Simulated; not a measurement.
System: bcc Fe. Method: PBE (plane waves, PAW).

A relaxed, unreconstructed slab of the (111) face has 18 atoms, two equal faces of 13.890 Å² each and an energy of -80643.9619 eV. A bulk cell of 3 atoms with the same orientation and in-plane k mesh has -13441.4625 eV. Energies are extrapolated to zero smearing.

Settings: plane-wave cutoff 500 eV, 18×18×1 k mesh (along the axes of the cell as run), Fermi–Dirac smearing 0.1 eV, spin-polarised with parallel moments, scalar-relativistic PAW data made under PBE.

Worked out: γ = (E_slab − N E_bulk per atom)/2A = [-80643.9619 − 18 × (-13441.4625/3)]/(2 × 13.890) = 0.1733 eV/Å². With 16.022 J/m² per eV/Å² this is 2.78 J/m², or 2.41 eV per surface cell and face.
